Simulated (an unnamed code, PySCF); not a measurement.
System: C$_{2}$H$_{8}$O$_{2}$Si, net charge 0, singlet state. SMILES: CO[SiH2]OC
Geometry from a B3LYP-D3(BJ)/def2-TZVP (unnamed code) optimisation:
```xyz
13

Si    -0.0419     0.7340     0.5386
O     -1.1044    -0.5123     0.6294
C     -2.0192    -0.8560    -0.4009
O      1.1035     0.5285    -0.6175
C      2.0958    -0.4868    -0.5843
H      0.5768     0.7883     1.8792
H     -0.7347     1.9805     0.1524
H     -1.5022    -1.3183    -1.2460
H     -2.7365    -1.5685     0.0058
H     -2.5633     0.0227    -0.7618
H      1.6610    -1.4669    -0.7976
H      2.8407    -0.2584    -1.3462
H      2.5921    -0.5288     0.3904
```


Property: enthalpy of formation at 298 K (from the atomisation energy, B3LYP-D3(BJ)/def2-TZVP harmonic zero-point and thermal terms from the unnamed code, and the atoms' enthalpies of formation in the G2/97 table, which holds older values for B and Si; no spin-orbit terms, and no core term in the frozen-core levels), in kcal/mol. Cores are frozen in the correlated levels unless marked. Open shells are spin-unrestricted. No spin-orbit coupling. No relativistic terms. The coupled-cluster limit lacks core correlation, which all-electron functionals hold. CBS(X,Y): correlation extrapolated as X^-3; Hartree-Fock from the larger set. [CCSD(T)-MP2]/basis is that difference in the basis named.

```csv
level,program,enthalpy of formation at 298 K (kcal/mol),minus last row
HF-D3(BJ)/def2-TZVPD,PySCF + dftd3,135.2,271.7
HF-D4/def2-TZVPD,PySCF + dftd4,157.5,294.0
r2SCAN-D3(BJ)/def2-TZVPD,unnamed code + dftd3,-132.0,4.5
PBE0-D4/def2-TZVP,unnamed code + dftd4,-125.1,11.4
BHLYP-D4/def2-TZVPD,unnamed code + dftd4,-100.3,36.2
TPSSh/def2-TZVPD,PySCF,-130.7,5.8
HSE06/def2-TZVPD,unnamed code,-121.9,14.6
LC-wPBE-D3(BJ)/def2-TZVPD,unnamed code + dftd3,-130.0,6.5
LC-wPBE/def2-TZVPD,unnamed code,-124.8,11.7
B2GP-PLYP-D3(BJ)/def2-TZVPD,unnamed code + dftd3,-118.7,17.8
B2PLYP-D3(BJ)/def2-TZVPD,unnamed code + dftd3,-121.8,14.7
MP2/6-31G*,unnamed code,-33.7,102.8
SCS-MP2/cc-pV(T+d)Z,unnamed code,-119.3,17.2
CCSD/cc-pV(T+d)Z,unnamed code,-90.3,46.2
"RI-MP2/CBS(cc-pV(T+d)Z,cc-pV(Q+d)Z)+[CCSD(T)-MP2]/cc-pV(T+d)Z",unnamed code,-136.5,0.0
```
